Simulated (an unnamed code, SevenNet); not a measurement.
For chalcopyrite AgInSe2, the machine-learned potential SevenNet-0 (trained on PBE and PBE+U data) gives:

```
Property              Result
------------------  --------
lattice constant a   6.218 Å
c axis length       12.040 Å
```

Q: What does HSE06 (unnamed code, plane waves, PAW) give for the same quantities?

A: 
- lattice constant a: 6.163 Å (falls by 0.9 %)
- lattice parameter c: 11.909 Å (drops by 1.1 %)

Changes are worked out from the printed values.

Unless a cell is named, each level is at its own relaxed cell (SevenNet-0 29.09, HSE06 28.27 Å³/atom).

Caveats: the relaxation could not lower the start's symmetry, so the cell can be a saddle point above a distorted one (SevenNet-0, HSE06). The unnamed code's density-functional and Hartree–Fock values are scalar-relativistic unless marked +SOC, with PAW data made under PBE.
